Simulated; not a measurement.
Results at the PBE0-D4/def2-TZVP geometry: HOMO energy (PBE/def2-TZVPP) -6.44 eV; size of the dipole moment (B3LYP/def2-TZVPP) 4.25 D; ideal-gas entropy at 298 K and 1 bar (rigid rotor, harmonic PBE0-D4/def2-TZVP) 297 J/(mol·K).

Question: Which molecule gave them?
A. `NC1=CS1`
B. `N=CC=S`
C. `CSC#N`
D. `FC1=CC(F)S1`

Answer: C. The others give `N=CC=S`: -5.96, 1.81, 289; `NC1=CS1`: -3.84, 3.40, 292; `FC1=CC(F)S1`: -5.62, 1.51, 313.

B3LYP here is the variant with VWN-RPA as its local correlation; programs differ in this.

Wall times of runs on species here: PBE0-D4/def2-TZVP vibrational analysis (4 runs), 64 to 80 s each. They ran on 2 to 4 threads of Arm Neoverse V1 or Intel Xeon 6975P-C. Shared hosts; development build.
